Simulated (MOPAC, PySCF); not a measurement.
C₅H₅N, SMILES `c1cnccc1`, neutral singlet in the gas phase. 

Cartesian coordinates (Å):
```xyz
11

C      0.0319     1.1952    -0.0241
C      1.2122     0.4510     0.0248
C      1.1181    -0.9445     0.0513
N     -0.0428    -1.6042     0.0323
C     -1.1669    -0.8848    -0.0145
C     -1.1865     0.5137    -0.0443
H      0.0611     2.2877    -0.0461
H      2.1892     0.9393     0.0423
H      2.0270    -1.5569     0.0898
H     -2.1072    -1.4489    -0.0293
H     -2.1361     1.0523    -0.0824
```
Charge 0, spin multiplicity 1.

All levels are single points at this geometry (B3LYP-D3(BJ)/def2-SVP); Pople sets use spherical d functions. Orbital energies aren't observables, and empty levels follow the basis.

```csv
level,HOMO (eV),LUMO (eV),gap (eV),dipole (D),"vertical IE, Delta-SCF (eV)"
B3LYP-D3(BJ)/def2-TZVP in PySCF,-7.16,-1.06,6.10,2.22,9.50
PBE-D3(BJ)/def2-TZVP in PySCF,-5.84,-1.80,4.04,2.16,9.26
B3LYP/3-21G in PySCF,-6.55,-0.50,6.04,2.23,–
B3LYP/6-311+G** in PySCF,-7.21,-1.14,6.07,2.35,–
B3LYP/6-31G* in PySCF,-6.83,-0.59,6.23,2.16,9.47
M06-2X/6-31G* in PySCF,-8.51,0.44,8.95,2.19,–
PBE/6-31G* in PySCF,-5.51,-1.39,4.12,2.10,9.09
SVWN5/6-31G* in PySCF,-5.57,-1.59,3.98,2.17,–
HF/3-21G in PySCF,-9.60,3.45,13.05,2.43,–
HF/STO-3G in PySCF,-8.09,6.68,14.77,2.04,–
AM1 in MOPAC,-9.99,0.15,10.14,1.97,–
PM3 in MOPAC,-10.08,-0.03,10.06,1.96,–
PM6 in MOPAC,-10.13,-0.14,9.99,2.34,–
```
